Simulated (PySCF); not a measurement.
Calculation: TPSSh-D3(BJ)/def2-TZVP // B3LYP-D3(BJ)/def2-TZVP (PySCF). All species are isolated molecules in the gas phase. Excitations are Tamm–Dancoff values on a coarser integration grid. The basis has no diffuse functions, so Rydberg states are missing or too high.

Reference species (SMILES): `CC1C=C1` (neutral, multiplicity 1).

- brightest of the four lowest singlets (TDA): 6.68 eV
- S1–T1 gap (TDA): 2.03 eV

Changed species: `C1[C@H]2C[C@@H]12`.

Task: What does the change do to the brightest of the four lowest singlets (TDA) and S1–T1 gap (TDA)?

Result: the brightest of the four lowest singlets (TDA) increases by 1.11 eV, to 7.79 eV; the S1–T1 gap (TDA) falls by 1.32 eV, to 0.71 eV.
